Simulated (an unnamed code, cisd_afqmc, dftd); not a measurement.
Reaction: AlF3 (SMILES [F][Al]([F])[F]) → AlF2 (SMILES [F][Al][F], doublet) + F (doublet) (the Al-F bond breaks)
Each species at its own B3LYP-D3(BJ)/def2-TZVP minimum (unnamed code).

Quantity: bond dissociation energy (enthalpy at 298 K, B3LYP-D3(BJ) rigid-rotor harmonic-oscillator terms), in kcal/mol. UHF or UKS for unpaired electrons; spin-orbit terms are left out. Cores are frozen in correlated methods. Rows without X2C or -DK are non-relativistic. AFQMC/CISD: phaseless, guided by CISD from CCSD amplitudes; bars are statistical, one sigma. Outlying blocks are dropped, and bars are widened where a walk drifts. Over all cases where full CI ran beside it in this data, AFQMC minus full CI had a median of +0.1 mEh and passed +0.4 mEh in a tenth of the cases. CBS(X,Y): correlation extrapolated as X^-3, Hartree-Fock from the larger set (Q,5: extrapolated as (X+1)exp(-9√X)). A bracket is a step between two methods taken in the basis named. The functionals are non-relativistic, so their misses hold any scalar relativity. Double hybrids freeze cores in their MP2 part. 'core' is core correlation in cc-pwCVTZ (1s frozen past Ne), 'X2C' scalar relativity in cc-pVTZ-DK, both at CCSD(T).

```csv
level,program,bond dissociation energy (kcal/mol),difference against the last row
PBE0-D4/def2-TZVPD,unnamed code + dftd4,148.0,-9.1
CAM-B3LYP-D3(BJ)/def2-TZVPD,unnamed code + dftd3,152.8,-4.3
B2PLYP/def2-TZVPD,unnamed code,152.5,-4.6
"CCSD/CBS(cc-pV(Q+d)Z,cc-pV(5+d)Z)",unnamed code,155.1,-2.0
AFQMC/CISD/cc-pV(T+d)Z,cisd_afqmc,153.0 ± 0.4,-4.1
"CCSD(T)/CBS(cc-pV(Q+d)Z,cc-pV(5+d)Z) + [CCSDT(Q) - CCSD(T)]/cc-pV(D+d)Z + core + X2C",unnamed code,157.1,0.0
```
